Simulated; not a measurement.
Input file:

```yaml
crystal:
  periodic: [false, false, false]
  atoms:
    - {symbol: Co, position_ang: [0.000000, 0.000000, 0.000000]}
    - {symbol: C, position_ang: [0.000000, 0.000000, 1.692200]}
basis:
  gaussian: {orbitals: def2-TZVPP}
magnetization: {spin_polarized: false, initial_magnetization: 3}
correlation: {method: sc_nevpt2, electrons: outside_noble_gas, active_space: {window: {electrons: 13, orbitals: 10}, shells: [{species: C, l: s, shell: 2}, {species: C, l: p, shell: 2}, {species: Co, l: s, shell: 4}, {species: Co, l: d, shell: 3}]}}
```

```sh
$ dft run in.yaml --threads 1 --pin off --events-out ev --progress --plain --max-ram 4096MiB --backend cpu
```

Problem. Roughly how long does this take on 1 thread of AMD EPYC 7R13, shared host, and how much host memory?

Solution. 40 s wall and 0.26 GiB.

```
1185 factors; integrals over basis functions are off by at most 2.3e-7 eV
mean field evaluation 1: about -38601.0078 eV, gradient 8.4e1 eV
mean field evaluation 2: about -38601.1447 eV, gradient 8.4e1 eV
mean field evaluation 4: about -38608.0689 eV, gradient 4.0e1 eV
mean field evaluation 8: about -38610.5706 eV, gradient 1.8e0 eV
mean field evaluation 16: about -38611.3801 eV, gradient 5.4e0 eV
mean field evaluation 32: about -38609.3022 eV, gradient 2.4e1 eV
mean field evaluation 64: about -38612.0257 eV, gradient 3.4e-6 eV
mean field evaluation 96: about -38612.1590 eV, gradient 2.6e-1 eV
mean field evaluation 128: about -38612.3286 eV, gradient 1.4e0 eV
mean field evaluation 160: about -38612.3347 eV, gradient 1.5e-1 eV
mean field evaluation 192: about -38612.1583 eV, gradient 1.8e-1 eV
mean field evaluation 224: about -38612.3243 eV, gradient 4.6e-4 eV
mean field evaluation 256: about -38608.3197 eV, gradient 2.5e1 eV
mean field evaluation 288: about -38612.3343 eV, gradient 1.3e-1 eV
mean field evaluation 320: about -38612.3137 eV, gradient 1.7e0 eV
mean field evaluation 352: about -38611.3037 eV, gradient 5.2e-1 eV
mean field evaluation 384: about -38612.1587 eV, gradient 2.8e-2 eV
mean field evaluation 416: about -38611.9799 eV, gradient 1.9e0 eV
mean field evaluation 448: about -38612.3174 eV, gradient 8.3e-1 eV
mean field evaluation 480: about -38612.0257 eV, gradient 2.5e-3 eV
mean field evaluation 512: about -38610.4497 eV, gradient 7.1e-1 eV
mean field evaluation 544: about -38612.3242 eV, gradient 2.8e-2 eV
mean field -38612.33535308 eV, -1418.9771518447 hartree, gradient 4.6e-6 eV, S^2 3.750000; 23 other end points of the search recorded, 0 dependent functions left out
reference -38612.33535308 eV, -1418.9771518447 hartree; 18, 15 occupied and 77, 80 virtual orbitals, 1185 factors
state -38616.74688679 eV, -1419.1392727185 hartree
state -38616.74688679 eV, -1419.1392727185 hartree; corrected -38625.97949840 eV, -1419.4785649368 hartree
Total energy: -38625.97949840 eV, -1419.4785649368 hartree
Checks for a lower state left out: starts, orbital_swaps
```

Natural occupations: 1.9875 1.9762 1.9041 1.7622 1.7418 1.0754 1.0292 1.0125 0.2844 0.2266.
